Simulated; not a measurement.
C5⁺. The state is a quartet with charge 1. Geometry PBE-D4/def2-SVP; atoms count from 1.

```csv
atom,x (Å),y (Å),z (Å)
C1,-0.0005,-0.0008,0.0008
C2,-2.3488,0.6036,-0.8556
C3,-1.1948,0.3069,-0.4354
C4,1.1950,-0.3068,0.4350
C5,2.3491,-0.6029,0.8551
```

The charge 1 quartet is spin-contaminated (final ⟨S²⟩ up to 3.91, 3.75 for a pure state). At PBE0-D4/def2-TZVP a doublet of charge 1 lies 0.88 eV below the quartet, each at its own geometry. That doublet is doubtful there (⟨S²⟩ 1.20, where a pure state has 0.75). The structure comes from a short search, and lower isomers may exist.

(1) Estimate the Mulliken populations from the PBE0/def2-TZVP orbitals of the program.

(2) Where does the spin sit?

(3) And the Mayer bond orders between bonded heavy atoms (over 0.3)?

Results:

(1) 
| atom | charge (e) | spin (α − β) |
| --- | --- | --- |
| C1 | 0.17 | 0.40 |
| C2 | 0.36 | 1.61 |
| C3 | 0.05 | -0.31 |
| C4 | 0.05 | -0.31 |
| C5 | 0.36 | 1.61 |
Mulliken values and Mayer orders depend strongly on the basis.

(2) Summed by element: C 3.00, of 3 unpaired in all. Largest on single atoms: C2 1.61, C5 1.61, C1 0.40.

(3) C1–C3 1.74 (1.31 Å); C1–C4 1.74 (1.31 Å); C2–C3 2.16 (1.26 Å); C4–C5 2.16 (1.26 Å).
